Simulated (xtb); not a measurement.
# Si2NH6 (SMILES [SiH2]N[SiH3]): GFN1-xTB

What is the vertical ionisation energy of Si2NH6 at GFN1-xTB? 

Program for the calculation: xtb 6.7.1.

11 further runs of the same task are left out: 11 set aside as unsound or not needed.

**1. The molecule**

The species is Si2NH6 (9 atoms), meant as a doublet with charge 0. SMILES: `[SiH2]N[SiH3]`. Geometry: relaxed at PBE0-D4/def2-TZVP. This is one conformer, not always the lowest.

Bond lengths: Si1–N2 1.730 Å, N2–Si3 1.731 Å, Si1–H4 1.491 Å, Si1–H5 1.494 Å, N2–H6 1.011 Å, Si3–H7 1.488 Å, Si3–H8 1.483 Å, Si3–H9 1.488 Å. Some angles: Si1–N2–Si3 128.1°, Si1–N2–H6 115.1°, Si3–N2–H6 116.2°, N2–Si1–H4 107.7°, N2–Si1–H5 108.7°, N2–Si3–H7 111.1°, N2–Si3–H8 107.0°, N2–Si3–H9 112.0°, H4–Si1–H5 110.7°, H7–Si3–H8 109.8°.

**2. Energy and forces at GFN1-xTB**

Input file .CHRG:

```
0
```

Input file .UHF:

```
1
```

Input file geom.xyz:

```xyz
9
start
Si    -1.20090000     0.92530000    -0.94840000
N      0.19690000     0.62580000     0.02520000
Si     0.61170000    -0.82050000     0.88020000
H     -1.61650000    -0.37200000    -1.55450000
H     -0.84290000     1.91340000    -2.01090000
H      0.76410000     1.43930000     0.22220000
H      1.98260000    -1.27650000     0.52540000
H     -0.37820000    -1.85340000     0.48850000
H      0.57160000    -0.62770000     2.35540000
```

Started as:

```sh
$ xtb --grad --gfn 1 --parallel 1 -- geom.xyz > out.txt 2> xtb.err
```

What it wrote:

```text
* xtb version 6.7.1
[...]
          :  # basis functions                  36          :
[...]
          :  # electrons                        19          :
[...]
          :  Hamiltonian                  GFN1-xTB          :
[...]
          :  net charge                          0          :
          :  unpaired electrons                  1          :
[...]
   *** convergence criteria satisfied after 10 iterations ***
[...]
         ::                     SUMMARY                     ::
         :::::::::::::::::::::::::::::::::::::::::::::::::::::
         :: total energy             -10.126330280171 Eh    ::
         :: gradient norm              0.042084050130 Eh/a0 ::
         :: HOMO-LUMO gap              3.077723881298 eV    ::
         ::.................................................::
         :: SCC energy               -10.207587000903 Eh    ::
         :: -> electrostatic           0.018448961082 Eh    ::
         :: repulsion energy           0.084119674535 Eh    ::
         :: dispersion energy         -0.002862953804 Eh    ::
         :: halogen bond corr.         0.000000000000 Eh    ::
         :: add. restraining           0.000000000000 Eh    ::
         :: total charge               0.000000000000 e     ::
         :::::::::::::::::::::::::::::::::::::::::::::::::::::
[...]
        10        1.0000           -0.3094535              -8.4207 (HOMO)
        11                         -0.1963493              -5.3429 (LUMO)
[...]
     #   Z sym  total        # sym  WBO       # sym  WBO       # sym  WBO
 ---------------------------------------------------------------------------
     1  14 Si   3.353 --     2 N    1.231     5 H    0.954     4 H    0.950
                             3 Si   0.156
     2   7 N    3.387 --     1 Si   1.231     3 Si   1.224     6 H    0.867
     3  14 Si   4.235 --     2 N    1.224     9 H    0.936     7 H    0.936
                             8 H    0.932     1 Si   0.156
     4   1 H    1.006 --     1 Si   0.950
     5   1 H    1.007 --     1 Si   0.954
     6   1 H    0.956 --     2 N    0.867
     7   1 H    0.991 --     3 Si   0.936
     8   1 H    0.990 --     3 Si   0.932
     9   1 H    0.990 --     3 Si   0.936
 ---------------------------------------------------------------------------
[...]
          | TOTAL ENERGY              -10.126330280171 Eh   |
          | GRADIENT NORM               0.042084050130 Eh/α |
          | HOMO-LUMO GAP               3.077723881298 eV   |
           -------------------------------------------------
[...]
```

Standard error:

```text
normal termination of xtb
```

It took 0.042 s on 1 thread of Intel Xeon 6975P-C (Granite Rapids), shared host.

**3. The singlet cation**

Input file .CHRG:

```
1
```

Input file .UHF:

```
0
```

Input file start.xyz:

```xyz
9

Si    -1.20090000     0.92530000    -0.94840000
N      0.19690000     0.62580000     0.02520000
Si     0.61170000    -0.82050000     0.88020000
H     -1.61650000    -0.37200000    -1.55450000
H     -0.84290000     1.91340000    -2.01090000
H      0.76410000     1.43930000     0.22220000
H      1.98260000    -1.27650000     0.52540000
H     -0.37820000    -1.85340000     0.48850000
H      0.57160000    -0.62770000     2.35540000
```

Started as:

```sh
$ xtb start.xyz --grad --gfn 1 --json > start.out
```

What it wrote:

```text
* xtb version 6.7.1
[...]
          :  # basis functions                  36          :
[...]
          :  # electrons                        18          :
[...]
          :  Hamiltonian                  GFN1-xTB          :
[...]
          :  net charge                          1          :
          :  unpaired electrons                  0          :
[...]
   *** convergence criteria satisfied after 12 iterations ***
[...]
         ::                     SUMMARY                     ::
         :::::::::::::::::::::::::::::::::::::::::::::::::::::
         :: total energy              -9.707467614981 Eh    ::
         :: gradient norm              0.082257887192 Eh/a0 ::
         :: HOMO-LUMO gap              2.032082077575 eV    ::
         ::.................................................::
         :: SCC energy                -9.788724335712 Eh    ::
         :: -> electrostatic           0.100817832802 Eh    ::
         :: repulsion energy           0.084119674535 Eh    ::
         :: dispersion energy         -0.002862953804 Eh    ::
         :: halogen bond corr.         0.000000000000 Eh    ::
         :: add. restraining           0.000000000000 Eh    ::
         :: total charge               1.000000000000 e     ::
         :::::::::::::::::::::::::::::::::::::::::::::::::::::
[...]
         9        2.0000           -0.6063844             -16.5006 (HOMO)
        10                         -0.5317067             -14.4685 (LUMO)
[...]
     #   Z sym  total        # sym  WBO       # sym  WBO       # sym  WBO
 ---------------------------------------------------------------------------
     1  14 Si   3.550 --     2 N    1.511     4 H    0.881     5 H    0.881
                             3 Si   0.176
     2   7 N    3.438 --     1 Si   1.511     3 Si   0.992     6 H    0.834
     3  14 Si   3.961 --     2 N    0.992     9 H    0.926     7 H    0.917
                             8 H    0.908     1 Si   0.176
     4   1 H    0.992 --     1 Si   0.881
     5   1 H    0.993 --     1 Si   0.881
     6   1 H    0.924 --     2 N    0.834
     7   1 H    0.992 --     3 Si   0.917
     8   1 H    0.989 --     3 Si   0.908
     9   1 H    0.992 --     3 Si   0.926
 ---------------------------------------------------------------------------
[...]
          | TOTAL ENERGY               -9.707467614981 Eh   |
          | GRADIENT NORM               0.082257887192 Eh/α |
          | HOMO-LUMO GAP               2.032082077575 eV   |
           -------------------------------------------------
[...]
```

Standard error:

```text
normal termination of xtb
```

Run time: 0.034 s. Hardware: 1 thread of Intel Xeon 6975P-C (Granite Rapids), shared host.

**4. Summary of results**

Level: GFN1-xTB.

| quantity | value |
| --- | --- |
| doublet Si2NH6: total energy | -10.12633 Eh |
| doublet Si2NH6: dipole moment | 1.59 D |
| doublet Si2NH6: HOMO energy (partly filled) | -8.42 eV |
| doublet Si2NH6: LUMO energy | -5.34 eV |
| doublet Si2NH6: dispersion energy | -7.52 kJ/mol |
| doublet Si2NH6: largest force on an atom | 1.329 eV/Å |
| singlet cation: total energy | -9.70747 Eh |
| singlet cation: HOMO energy | -16.50 eV |
| singlet cation: LUMO energy | -14.47 eV |
| singlet cation: HOMO–LUMO gap | 2.03 eV |
| singlet cation: dispersion energy | -7.52 kJ/mol |
| singlet cation: largest force on an atom | 2.386 eV/Å |
| vertical ionisation energy (to the singlet cation) | 11.398 eV |

The vertical ionisation energy comes to 11.40 eV (1100 kJ/mol). The largest force (doublet Si2NH6) is 1.33 eV/Å: the shape isn't a stationary point for this species at this level. Only the singlet of the ionised species was computed; a triplet could lie lower. xTB total energies overstate such differences by several eV unless an empirical shift is taken off; none is applied here. Mulliken charges (singlet cation) run from -0.37 on N2 to +0.65 on Si1.
